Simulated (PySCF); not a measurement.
Isomers C$_{4}$H$_{6}$O:

A. 3-butyn-1-ol (C#CCCO)
B. SMILES C=C=COC
C. `C=C[C@@H]1CO1`

Spectrum 1. ¹H NMR (500 MHz, computed): δ 5.82 (m, 1H), 5.78 (m, 1H), 5.56 (m, 1H), 2.98 (m, 1H), 2.72 (m, 1H), 2.33 (m, 1H). ¹³C{¹H} NMR (computed): δ 148.9 (CH), 124.1 (CH2), 52.6 (CH), 46.2 (CH2).

Spectrum 2. ¹H NMR (500 MHz, computed): δ 3.91 (t, J = 6.3 Hz, 2H), 2.44 (td, J = 6.3, 3.7 Hz, 2H), 1.48 (br s, 1H), 1.46 (t, J = 3.7 Hz, 1H). ¹³C{¹H} NMR (computed): δ 87.7 (C), 77.1 (CH), 66.2 (CH2), 25.7 (CH2).

Spectrum 3. ¹H NMR (500 MHz, computed): δ 6.53 (t, J = 7.8 Hz, 1H), 5.66 (d, J = 7.8 Hz, 2H), 3.67 (s, 3H). ¹³C{¹H} NMR (computed): δ 216.6 (C), 129.8 (CH), 93.5 (CH2), 60.1 (CH3).

Non-relativistic, fast rotation and ring inversion assumed for equivalent nuclei, one computed conformer, in vacuum. σ from GIAO-PBE0/pcSseg-1; J couplings at B3LYP/pcJ-1 (spin–dipole term left out of most H,H and C,H couplings); geometry from GFN2-xTB; PySCF 2.14.

Referencing at the same level of theory: ¹H and ¹³C vs TMS. Multiplet labels drop J under 1 Hz and among equivalent protons, and merge close values. Unscaled 3J(H,H) run several per cent high. Where no couplings were computed, multiplicities follow the n + 1 count of equivalent neighbours, and m marks all less simple cases (inequivalent or close neighbours, rings, F or P nearby). Shifts are as computed. Against solution values, carbons near 30 ppm lie about +3 ppm off and those near 130 ppm about +5 ppm. Of 1211 compounds with measured shifts, 218 miss one by over three times the rms of a fit or turn the order of signals round; such compounds aren't used in these exercises. Across acyclic CH2–CH2 and CH–CH2 bonds, 3J(H,H) assumes equally populated rotamers. OH and NH positions are gas-phase values without hydrogen bonding to other molecules.

**Question.** Which spectrum belongs to which compound?

**Answer.** 1–C, 2–A, 3–B.

- Spectrum 1 (C): 4 ¹³C signals; δC 148.9 is an alkene CH; δC 124.1 is a terminal =CH2 carbon.
- Spectrum 2 (A): 4 ¹³C signals; δC 87.7 is an alkyne carbon; δC 77.1 is a terminal alkyne carbon.
- Spectrum 3 (B): 4 ¹³C signals; δC 216.6 is a central carbon of an allene; δC 60.1 is a methyl carbon bonded to O.

Wall-clock times with 11 atoms in the input: PBE0/pcSseg-1 NMR shielding (3 runs), 7.4 to 25 s each; B3LYP/pcJ-1 indirect spin-spin coupling (2 runs), 14 to 26 s each. They ran on one thread (processor not recorded). Each time covers all that its run computed.
